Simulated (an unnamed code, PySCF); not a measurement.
Molecule: SiF2, charge 0, multiplicity 1. 
Structure (B3LYP-D3(BJ)/def2-TZVP (unnamed code) minimum search):
SMILES: F[Si]F
```xyz
3

Si     0.0153     0.0127     0.5768
F      1.0240    -0.6902    -0.4611
F     -1.0478     0.6704    -0.4362
```
Unstable Hartree-Fock reference: F[Si]F.

Wanted: enthalpy of formation at 298 K (from the atomisation energy, B3LYP-D3(BJ)/def2-TZVP harmonic zero-point and thermal terms from PySCF, and the atoms' enthalpies of formation in the G2/97 table, which holds older values for B and Si; no spin-orbit terms, and no core term in the frozen-core levels), in kJ/mol. Valence correlation only, unless marked. UHF or UKS for open shells. Spin-orbit coupling is left out. Non-relativistic. The coupled-cluster limit lacks core correlation, which all-electron functionals hold. CBS(X,Y): correlation extrapolated as X^-3; Hartree-Fock from the larger set.

```csv
level,program,enthalpy of formation at 298 K (kJ/mol)
HF/cc-pV(T+d)Z,unnamed code,-266.6
HF/aug-cc-pV(Q+d)Z,unnamed code,-280.4
TPSSh-D3(BJ)/def2-TZVPD,PySCF + dftd3,-596.8
PW6B95-D4/def2-TZVPD,PySCF + dftd4,-625.7
PW6B95/def2-TZVPD,PySCF,-622.2
HSE06-D4/def2-TZVPD,unnamed code + dftd4,-595.5
LC-wPBE-D3(BJ)/def2-TZVPD,unnamed code + dftd3,-616.0
wB97X-V/def2-TZVPD,unnamed code,-626.4
B2GP-PLYP-D4/def2-TZVPD,unnamed code + dftd4,-615.7
MP2/cc-pwCVTZ,unnamed code,-656.8
RI-MP2/cc-pV(Q+d)Z,unnamed code,-684.7
CCSD/cc-pV(T+d)Z,unnamed code,-560.7
CCSD/aug-cc-pV(Q+d)Z,unnamed code,-601.1
"CCSD/CBS(aug-cc-pV(T+d)Z,aug-cc-pV(Q+d)Z)",unnamed code,-613.0
"CCSD(T)/CBS(aug-cc-pV(T+d)Z,aug-cc-pV(Q+d)Z)",unnamed code,-641.8
```
